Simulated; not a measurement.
## What a trial cell of Sr₂Ga relaxes into

Level of theory: DFT PBE, scalar-relativistic, plane waves, PAW. Cutoff 420 eV, Γ-centred k mesh, Gaussian smearing, no spin polarisation in the final step.

The start puts Sr₂Ga on the sites of a reported Li2Pt cell (P6/mmm, No. 191), with Ga in place of Pt, Sr in place of Li, at a guessed volume.

```xyz
3
Lattice="5.3365 0.0000 0.0000 -2.6683 4.6216 0.0000 0.0000 0.0000 3.3924" Properties=species:S:1:pos:R:3 pbc="T T T"
Sr    0.0000    3.0811    1.6962
Sr    2.6683    1.5405    1.6962
Ga    0.0000    0.0000    0.0000
```

Cell and atoms relax at zero pressure; the relaxation can't lower the symmetry of the start.

Formation energies are uncorrected and refer to the elements' standard structures at the same level.

Problem. Which crystal results?

Solution. It keeps P6/mmm (No. 191). Conventional cell: a = 5.594 Å, c = 3.525 Å. Sr has 3 Sr at 3.23 Å, 2 Sr at 3.53 Å and 6 Ga at 3.68 Å; Ga is coordinated by 2 Ga at 3.53 Å and 12 Sr at 3.68 Å.

```cif
data_structure
_symmetry_space_group_name_H-M 'P6/mmm'
_symmetry_Int_Tables_number 191
_cell_length_a 5.5938
_cell_length_b 5.5938
_cell_length_c 3.5254
_cell_angle_alpha 90.000
_cell_angle_beta 90.000
_cell_angle_gamma 120.000
_cell_volume 95.53
loop_
_atom_site_label
_atom_site_type_symbol
_atom_site_symmetry_multiplicity
_atom_site_Wyckoff_symbol
_atom_site_fract_x
_atom_site_fract_y
_atom_site_fract_z
_atom_site_occupancy
Sr1 Sr 2 d 0.33333 0.66667 0.50000 1
Ga1 Ga 1 a 0.00000 0.00000 0.00000 1
```

Problem. What are its volume, energy, density and gap?

Solution. The volume per atom is 31.84 Å³ and the density is 4.26 g/cm³. The energy over the elements is 0.05 eV/atom. The gap on the 12×12×14 mesh is 0 eV (a metal).

The final run used a 12×12×14 mesh on its 3-atom cell and 0.10 eV smearing. For metals, differences of a few meV/atom aren't resolved. A structure relaxed within its symmetry needn't be a true minimum.

Cost: 3 runs of about 3.8 core-minutes in all, on Arm Neoverse N1 (shared hosts).